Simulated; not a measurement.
We consider SnS (Pnma, No. 62), described by G0W0@PBEsol (unnamed code hard PAW, contour deformation).

The same calculation (at a fixed cell, not relaxed at this level and not confirmed as the measured one, 24.310 Å³/atom) with different numerical settings; throughout: k mesh 1×2×2:

```json
[
 {"run": "1", "response cutoff (eV)": "105", "empty bands": "873", "quasiparticle gap on the mesh (eV)": "1.136", "quasiparticle gap at Γ (eV)": "1.602", "rough time": "3 core-min"},
 {"run": "2", "response cutoff (eV)": "140", "empty bands": "1344", "quasiparticle gap on the mesh (eV)": "1.174", "quasiparticle gap at Γ (eV)": "1.650", "rough time": "8 core-min"},
 {"run": "3", "response cutoff (eV)": "175", "empty bands": "1878", "quasiparticle gap on the mesh (eV)": "1.200", "quasiparticle gap at Γ (eV)": "1.682", "rough time": "20 core-min"},
 {"run": "4", "response cutoff (eV)": "210", "empty bands": "2469", "quasiparticle gap on the mesh (eV)": "1.218", "quasiparticle gap at Γ (eV)": "1.702", "rough time": "30 core-min"}
]
```

In the column quasiparticle gap at Γ (eV) the first row differs from the last by -0.100 and the next to last by -0.020.

The last row is no converged limit: other settings stay fixed.

Spin–orbit coupling is not included.

Note: filled d or f shells below the valence bands can shift G0W0 gaps through exchange with them, which wasn't tested here.
